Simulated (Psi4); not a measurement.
**CH3Al (SMILES C[Al]), step by step**

Wanted: a geometry optimisation (singlet CH3Al, MP2/def2-SVPD), then the energy (doublet CH3Al+, UMP2/def2-SVPD), then a geometry optimisation (doublet CH3Al+, UMP2/def2-SVPD), then a single-point energy (doublet CH3Al−, UMP2/def2-SVPD), then a geometry optimisation (doublet CH3Al−, UMP2/def2-SVPD) of CH3Al. 

The calculation is run with Psi4 1.11.

**1. Starting point**

CH3Al: 5 atoms, total charge 0, spin state singlet. As SMILES, `C[Al]`. The coordinates come from a PBE0-D4/def2-TZVP relaxation. The run starts from this shape.

Bond lengths: C1–Al2 1.988 Å, C1–H3 1.098 Å, C1–H4 1.098 Å, C1–H5 1.098 Å. Angles: Al2–C1–H3 111.8°, Al2–C1–H4 111.8°, Al2–C1–H5 111.8°, H3–C1–H4 107.1°, H3–C1–H5 107.1°, H4–C1–H5 107.1°.

**2. A geometry optimisation at MP2/def2-SVPD (density fitting, density fitting for correlation) (run 1)**

Contents of calc.py:

```python
import psi4

psi4.set_memory('1600 MB')
psi4.set_num_threads(1)
psi4.core.set_output_file('run.log', False)

molecule = psi4.geometry("""
0 1
C     -0.24796986    -0.10867815     0.10204521
Al     2.97195338     1.30247483    -1.22308744
H     -0.43603541    -2.13059062    -0.32459826
H     -0.38758283     0.09427844     2.16235691
H     -1.90036528     0.84251550    -0.71671643
units bohr
symmetry c1
""")

psi4.set_options({
    'basis': 'def2-SVPD',
    'num_frozen_docc': 6,
})

energy_value = psi4.optimize("mp2")
print(f'total energy {energy_value:.8f} hartree = {energy_value * 27.211386:.5f} eV')
print(molecule.to_string(dtype='xyz', units='Angstrom'))
```

The run is started by

```sh
$ python calc.py
```

run.log:

```text
gradient() will perform analytic gradient computation.
    SCF Algorithm Type (re)set to DF.

   => Loading Basis Set <=

    Name: DEF2-SVPD
    Role: ORBITAL
    Keyword: BASIS

         ---------------------------------------------------------
                                   SCF
                              RHF Reference
                        1 Threads,   1525 MiB Core
         ---------------------------------------------------------

  ==> Geometry <==

    Molecular point group: c1
    Full point group: C1

    Geometry (in Bohr), charge = 0, multiplicity = 1:

       Center              X                  Y                   Z               Mass
    ------------   -----------------  -----------------  -----------------  -----------------
         C           -2.020780558142    -0.885621091206     0.831634878242    12.000000000000
         AL           1.199142681858     0.525531888794    -0.493497771758    26.981538530000
         H           -2.208846108142    -2.907533561206     0.404991408242     1.007825032230
         H           -2.160393528142    -0.682664501206     2.891946578242     1.007825032230
         H           -3.673175978142     0.065572558794     0.012873238242     1.007825032230

  Running in c1 symmetry.

  Rotational constants: A =      5.36322  B =      0.38906  C =      0.38906 [cm^-1]
  Rotational constants: A = 160785.41805  B =  11663.84713  C =  11663.84287 [MHz]
  Nuclear repulsion =   38.261471716125293

  Charge       = 0
  Multiplicity = 1
  Electrons    = 22
  Nalpha       = 11
  Nbeta        = 11

  ==> Algorithm <==

  SCF Algorithm Type is DF.
  DIIS enabled.
  MOM disabled.
  Fractional occupation disabled.
  Guess Type is SAD.
  Energy threshold   = 1.00e-10
  Density threshold  = 1.00e-10
  Integral threshold = 1.00e-12

  ==> Primary Basis <==

  Basis Set: DEF2-SVPD
    Blend: DEF2-SVPD
    Number of shells: 30
    Number of basis functions: 68
    Number of Cartesian functions: 72
    Spherical Harmonics?: true
    Max angular momentum: 2

   => Loading Basis Set <=

    Name: (DEF2-SVPD AUX)
    Role: JKFIT
    Keyword: DF_BASIS_SCF

  ==> Integral Setup <==

  DFHelper Memory: AOs need 0.010 GiB; user supplied 1.118 GiB.
  SCF_SUBTYPE=INCORE selected. In-core MEM_DF algorithm will be used.
  Using in-core AOs.

  ==> MemDFJK: Density-Fitted J/K Matrices <==

    J tasked:                   Yes
    K tasked:                   Yes
    wK tasked:                   No
    Memory [MiB]:              1144
    Algorithm:                 Core
    Schwarz Cutoff:           1E-12
    Mask sparsity (%):       0.0433
    Fitting Condition:        1E-10

   => Auxiliary Basis Set <=

  Basis Set: (DEF2-SVPD AUX)
    Blend: DEF2-UNIVERSAL-JKFIT
    Number of shells: 81
    Number of basis functions: 257
    Number of Cartesian functions: 304
    Spherical Harmonics?: true
    Max angular momentum: 4

  Minimum eigenvalue in the overlap matrix is 6.5347664158E-04.
  Reciprocal condition number of the overlap matrix is 8.7525337923E-05.
    Using symmetric orthogonalization.

  ==> Pre-Iterations <==

  SCF Guess: Superposition of Atomic Densities via on-the-fly atomic UHF (no occupation information).

   -------------------------
    Irrep   Nso     Nmo
   -------------------------
     A         68      68
   -------------------------
    Total      68      68
   -------------------------

  ==> Iterations <==

                           Total Energy        Delta E     RMS |[F,P]|

   @DF-RHF iter SAD:  -280.65637619923143   -2.80656e+02   0.00000e+00
   @DF-RHF iter   1:  -281.31648791611451   -6.60112e-01   5.37874e-03 ADIIS/DIIS
   @DF-RHF iter   2:  -281.37916379200465   -6.26759e-02   2.53407e-03 ADIIS/DIIS
   @DF-RHF iter   3:  -281.39568490879026   -1.65211e-02   3.46526e-04 ADIIS/DIIS
   @DF-RHF iter   4:  -281.39648431659674   -7.99408e-04   6.04511e-05 DIIS
   @DF-RHF iter   5:  -281.39651307244907   -2.87559e-05   1.27175e-05 DIIS
   @DF-RHF iter   6:  -281.39651448192205   -1.40947e-06   2.52467e-06 DIIS
   @DF-RHF iter   7:  -281.39651454886854   -6.69465e-08   4.87026e-07 DIIS
   @DF-RHF iter   8:  -281.39651455139955   -2.53101e-09   9.61290e-08 DIIS
   @DF-RHF iter   9:  -281.39651455148947   -8.99263e-11   1.62433e-08 DIIS
   @DF-RHF iter  10:  -281.39651455149146   -1.98952e-12   2.16111e-09 DIIS
   @DF-RHF iter  11:  -281.39651455149152   -5.68434e-14   2.54471e-10 DIIS
   @DF-RHF iter  12:  -281.39651455149152    0.00000e+00   5.89313e-11 DIIS
  Energy and wave function converged.

  ==> Post-Iterations <==

    Orbital Energies [Eh]
    ---------------------

    Doubly Occupied:

       1A    -58.454555     2A    -11.191787     3A     -4.885238
       4A     -3.198388     5A     -3.198388     6A     -3.196204
       7A     -0.905789     8A     -0.535700     9A     -0.535698
      10A     -0.473044    11A     -0.278680

    Virtual:

      12A      0.050287    13A      0.050288    14A      0.070748
      15A      0.107257    16A      0.147149    17A      0.147149
      18A      0.165163    19A      0.170457    20A      0.170458
[... 15 lines of this table left out ...]
      66A      3.090307    67A      3.437958    68A      3.437964

    Final Occupation by Irrep:
              A
    DOCC [    11 ]
    NA   [    11 ]
    NB   [    11 ]

  @DF-RHF Final Energy:  -281.39651455149152

   => Energetics <=

    Nuclear Repulsion Energy =             38.2614717161252926
    One-Electron Energy =                -465.6090301306898596
    Two-Electron Energy =                 145.9510438630730391
    Total Energy =                       -281.3965145514915207

Computation Completed

[... 12 lines left out ...]
 Dipole Y            :          1.8666625           -2.0064375           -0.1397750
[... 65 lines left out ...]
  Reference energy  = -281.396514551491521
[... 30 lines left out ...]
             Iter  Converged  Remaining    Residual
[... 31 lines left out ...]
	 Reference Energy          =    -281.3965145514915207 [Eh]
[... 1 line left out ...]
	 Same-Spin Energy          =      -0.0401398512854155 [Eh]
[... 1 line left out ...]
	 Correlation Energy        =      -0.2047771235072673 [Eh]
[... 6 lines left out ...]
	 SCS Same-Spin Energy      =      -0.0133799504284718 [Eh]
[... 1 line left out ...]
	 SCS Correlation Energy    =      -0.2109446770946940 [Eh]
[... 49 lines left out ...]
	                                 ==> Convergence Check <==
[... 6 lines left out ...]
	   Step    Total Energy     Delta E     Max Force     RMS Force      Max Disp      RMS Disp   ~
[... 104 lines left out ...]
                           Total Energy        Delta E     RMS |[F,P]|
[... 2 lines left out ...]
   @DF-RHF iter   1:  -281.39643618642003   -1.83848e-02   8.61086e-05 DIIS
[... 1 line left out ...]
   @DF-RHF iter   3:  -281.39646310322769   -4.93348e-06   4.30540e-06 DIIS
[... 1 line left out ...]
   @DF-RHF iter   5:  -281.39646319484780   -2.56517e-09   1.11657e-07 DIIS
[... 1 line left out ...]
   @DF-RHF iter   7:  -281.39646319497490   -8.75389e-12   6.87591e-09 DIIS
[... 1 line left out ...]
   @DF-RHF iter   9:  -281.39646319497569   -2.27374e-13   1.61378e-10 DIIS
[... 1 line left out ...]
  Energy and wave function converged.
[... 9 lines left out ...]
  @DF-RHF Final Energy:  -281.39646319497547
[... 4 lines left out ...]
    One-Electron Energy =                -465.0027064700720416
[... 1 line left out ...]
    Total Energy =                       -281.3964631949754676
[... 15 lines left out ...]
 Dipole Y            :          1.8959170           -2.0235289           -0.1276119
[... 27 lines left out ...]
  Reference energy  = -281.396463194975468
[... 13 lines left out ...]
    CGRSolver converged.
[... 15 lines left out ...]
	 Singles Energy            =      -0.0000000000000000 [Eh]
[... 1 line left out ...]
	 Opposite-Spin Energy      =      -0.1649246969117625 [Eh]
[... 1 line left out ...]
	 Total Energy              =    -281.6014907804658378 [Eh]
[... 6 lines left out ...]
	 SCS Opposite-Spin Energy  =      -0.1979096362941149 [Eh]
[... 1 line left out ...]
	 SCS Total Energy          =    -281.6077404607958101 [Eh]
[... 50 lines left out ...]
	Measures of convergence in internal coordinates in au.
[... 6 lines left out ...]
	  Convergence Criteria     1.00e-06 *    3.00e-04 *             o    1.20e-03 *             o
[... 73 lines left out ...]
   @DF-RHF iter   0:  -281.39612193383766   -2.81396e+02   7.82479e-05
[... 1 line left out ...]
   @DF-RHF iter   2:  -281.39646199995485   -9.31636e-08   1.32391e-06 DIIS
[... 1 line left out ...]
   @DF-RHF iter   4:  -281.39646201091955   -1.44519e-09   1.33904e-07 DIIS
[... 1 line left out ...]
   @DF-RHF iter   6:  -281.39646201102607   -8.29914e-12   6.36235e-09 DIIS
[... 1 line left out ...]
   @DF-RHF iter   8:  -281.39646201102596    4.54747e-13   1.81786e-10 DIIS
[... 1 line left out ...]
  Energy and wave function converged.
[... 27 lines left out ...]
  @DF-RHF Final Energy:  -281.39646201102579
[... 4 lines left out ...]
    One-Electron Energy =                -464.9149527769926067
[... 1 line left out ...]
    Total Energy =                       -281.3964620110258466
[... 11 lines left out ...]
 ------------------------------------------------------------------------------------

 L = 1.  Multiply by 2.5417464519 to convert [e a0] to [Debye]
 Dipole X            :          4.3383182           -4.6249104           -0.2865922
 Dipole Y            :          1.9012846           -2.0268865           -0.1256019
 Dipole Z            :         -1.7854074            1.9033514            0.1179440
 Magnitude           :                                                    0.3343976

 ------------------------------------------------------------------------------------

	total time  =          1 seconds =       0.02 minutes

  //>>>>>>>>>>>>>>>>>>>>>>>>>>>>>>>>>>>//
  //               DFMP2               //
  //<<<<<<<<<<<<<<<<<<<<<<<<<<<<<<<<<<<//

  ==> Geometry <==

    Molecular point group: c1
    Full point group: C1

    Geometry (in Bohr), charge = 0, multiplicity = 1:

       Center              X                  Y                   Z               Mass
    ------------   -----------------  -----------------  -----------------  -----------------
         C           -2.041233319663    -0.894582322592     0.840053134612    12.000000000000
         AL           1.211303350884     0.530860180196    -0.498502628323    26.981538530000
         H           -2.233139082691    -2.930720064162     0.411725732364     1.007825032230
         H           -2.184377050184    -0.691461456025     2.914758739997     1.007825032230
         H           -3.706937949518     0.061606598802     0.017082268207     1.007825032230

  Nuclear repulsion =   37.911644541416862
  Reference energy  = -281.396462011025790

  => Iterations <=

             Iter  Converged  Remaining    Residual
  CGR           1          0          1   1.104E-01
  CGR           2          0          1   1.867E-02
  CGR           3          0          1   3.031E-03
  CGR           4          0          1   6.675E-04
  CGR           5          0          1   1.298E-04
  CGR           6          0          1   2.467E-05
  CGR           7          0          1   3.584E-06
  CGR           8          1          0   5.050E-07

    CGRSolver converged.

   => Auxiliary Basis Set <=

  Basis Set: (DEF2-SVPD AUX)
    Blend: DEF2-UNIVERSAL-JKFIT
    Number of shells: 81
    Number of basis functions: 257
    Number of Cartesian functions: 304
    Spherical Harmonics?: true
    Max angular momentum: 4

	-----------------------------------------------------------
	 ==================> DF-MP2 Energies <====================
	-----------------------------------------------------------
	 Reference Energy          =    -281.3964620110257897 [Eh]
	 Singles Energy            =      -0.0000000000000000 [Eh]
	 Same-Spin Energy          =      -0.0400950024126396 [Eh]
	 Opposite-Spin Energy      =      -0.1649375096119467 [Eh]
	 Correlation Energy        =      -0.2050325120245863 [Eh]
	 Total Energy              =    -281.6014945230503486 [Eh]
	-----------------------------------------------------------
	 ================> DF-SCS-MP2 Energies <==================
	-----------------------------------------------------------
	 SCS Same-Spin Scale       =       0.3333333333333333 [-]
	 SCS Opposite-Spin Scale   =       1.2000000000000000 [-]
	 SCS Same-Spin Energy      =      -0.0133650008042132 [Eh]
	 SCS Opposite-Spin Energy  =      -0.1979250115343360 [Eh]
	 SCS Correlation Energy    =      -0.2112900123385492 [Eh]
	 SCS Total Energy          =    -281.6077520233643554 [Eh]
	-----------------------------------------------------------

  -Total Gradient:
     Atom            X                  Y                   Z
    ------   -----------------  -----------------  -----------------
       1       -0.000223130053    -0.000097874435     0.000091612827
       2       -0.000065836295    -0.000028777001     0.000027145762
       3        0.000119297197    -0.000042409052    -0.000073608587
       4        0.000121766581     0.000066237273     0.000047689130
       5        0.000047902570     0.000102823216    -0.000092839132

	total time  =          0 seconds =       0.00 minutes

    			-----------------------------------------

    			 OPTKING 3.0: for geometry optimizations

    			        with contributions from

    			-----------------------------------------

	                            ===> Fragment 1 <==

	 Z (Atomic Numbers)          Masses                          Geom
	       6.000000            12.000000         -2.04123332 -0.89458232  0.84005313
	      13.000000            26.981539          1.21130335  0.53086018 -0.49850263
	       1.000000             1.007825         -2.23313908 -2.93072006  0.41172573
	       1.000000             1.007825         -2.18437705 -0.69146146  2.91475874
	       1.000000             1.007825         -3.70693795  0.06160660  0.01708227

	 - Coordinate -           - BOHR/RAD -       - ANG/DEG -
	 R(1,2)           =         3.795077           2.008268
	 R(1,3)           =         2.089533           1.105733
	 R(1,4)           =         2.089534           1.105734
[... 18 lines of this table left out ...]
	 O(5,1,3,4)       =         1.057897          60.613059

	        --- Internal Coordinate Step in ANG or DEG, aJ/ANG or AJ/DEG ---
	-------------------------------------------------------------------------------
	           Coordinate      Previous         Force          Change          New
	           ----------      --------        ------          ------        ------
	               R(1,2)       2.00827        0.00063        0.00047       2.00874
	               R(1,3)       1.10573       -0.00037       -0.00009       1.10564
	               R(1,4)       1.10573       -0.00037       -0.00009       1.10564
[... 18 lines of this table left out ...]
	           O(5,1,3,4)      60.61306        0.00001        0.06851      60.68157
	-------------------------------------------------------------------------------

	                                 ==> Convergence Check <==

	Measures of convergence in internal coordinates in au.

	Criteria marked as inactive (o), active & met (*), and active & unmet ( ).

	----------------------------------------------------------------------------------------------
	   Step    Total Energy     Delta E     Max Force     RMS Force      Max Disp      RMS Disp
	----------------------------------------------------------------------------------------------
	  Convergence Criteria     1.00e-06 *    3.00e-04 *             o    1.20e-03 *             o
	----------------------------------------------------------------------------------------------
	     3    -281.60149452   -3.74e-06      7.68e-05 *    4.05e-05 o    1.20e-03 *    6.28e-04 o  ~
	----------------------------------------------------------------------------------------------

Next Geometry in Ang
	Fragment 1 (Ang)

	    C  -1.0800105202  -0.4733206490   0.4444699158
	   Al   0.6415623688   0.2811676248  -0.2640302892
	    H  -1.1820398842  -1.5507191002   0.2180796336
	    H  -1.1562443051  -0.3660856478   1.5422585003
	    H  -1.9617236348   0.0323091981   0.0093023051

    Final optimized geometry and variables:
    Molecular point group: c1
    Full point group: C1

    Geometry (in Bohr), charge = 0, multiplicity = 1:

    C           -2.041233319663    -0.894582322592     0.840053134612
    AL           1.211303350884     0.530860180196    -0.498502628323
    H           -2.233139082691    -2.930720064162     0.411725732364
    H           -2.184377050184    -0.691461456025     2.914758739997
    H           -3.706937949518     0.061606598802     0.017082268207

[set-up sections that repeat, and orbital energies of the middle runs, are left out above]
```

Standard output:

```text
Some dependencies such as QCElemental have not yet finished migration to pydantic v2. If issues are encountered please downgrade pydantic or upgrade QCElemental as appropriate
	Previous geometry is closer to target in internal coordinates, so using that one.

	Best geometry has RMS(Delta(q)) = 3.11e-07

Optimizer: Optimization complete!
total energy -281.60149452 hartree = -7662.76697 eV
5
0 1 AlCH3
C                    -1.080174154426    -0.473392578184     0.444536974588
Al                    0.640994128496     0.280919109412    -0.263796230368
H                    -1.181726310817    -1.550870268808     0.217875874613
H                    -1.155922554468    -0.365905644585     1.542423899808
H                    -1.961627084253     0.032600808113     0.009039547042
```

Run time: 3.3 s. Hardware: 1 thread of Intel Xeon 6975P-C (Granite Rapids), shared host; peak memory 0.23 GiB.

The path in brief:

```
step  energy from the first frame kept (eV)  largest force (eV/Å)
   0                                 0.0000                0.2563
   1                                -0.0054                0.0439
   2                                -0.0055                0.0134
```

After the run. Bond lengths: C1–Al2 2.008 Å, C1–H3 1.106 Å, C1–H4 1.106 Å, C1–H5 1.106 Å. Angles: Al2–C1–H3 111.9°, Al2–C1–H4 111.9°, Al2–C1–H5 111.9°, H3–C1–H4 107.0°, H3–C1–H5 107.0°, H4–C1–H5 107.0°.

**3. The doublet cation: a single-point energy at UMP2/def2-SVPD (density fitting, density fitting for correlation) (run 2)**

Contents of job.inp:

```
memory 1600 MB

molecule {
  1 2
  C
  Al 1 2.008268
  H 1 1.105734 2 111.86471
  H 1 1.105734 3 106.97566 2 -122.82322
  H 1 1.105734 3 106.97576 4 -114.35325
  symmetry c1
}

set reference uhf
set num_frozen_docc 6

energy_value, wavefunction = energy('mp2/def2-SVPD', return_wfn=True)
```

The run is started by

```sh
$ psi4 -i job.inp -o job.out -n 1
```

job.out (excerpt; [...] marks lines left out):

```text
[...]
  Running in c1 symmetry.
[...]
  Nuclear repulsion =   37.911645484016461
[...]
  Multiplicity = 2
[...]
  Nalpha       = 11
  Nbeta        = 10
[...]
    Number of basis functions: 68
[...]
   @DF-UHF iter   1:  -281.04483890067405   -4.13095e-01   5.06848e-03 DIIS/ADIIS
[...]
   @DF-UHF iter  13:  -281.14602659218360   -1.51772e-11   8.30868e-09 DIIS
[...]
   @S^2 Observed:                7.811786611E-01
[...]
  @DF-UHF Final Energy:  -281.14602659218360
   => Energetics <=
    Nuclear Repulsion Energy =             37.9116454840164607
    One-Electron Energy =                -459.1091076984514530
    Two-Electron Energy =                 140.0514356222513754
    Total Energy =                       -281.1460265921836026
  UHF NO Occupations:
  HONO-2 :    9  A 1.9997572
  HONO-1 :   10  A 1.9848532
[...]
```

Wall time 1.4 s (1 thread of Intel Xeon 6975P-C (Granite Rapids), shared host); peak memory 0.19 GiB.

[end of part 1 of 3]
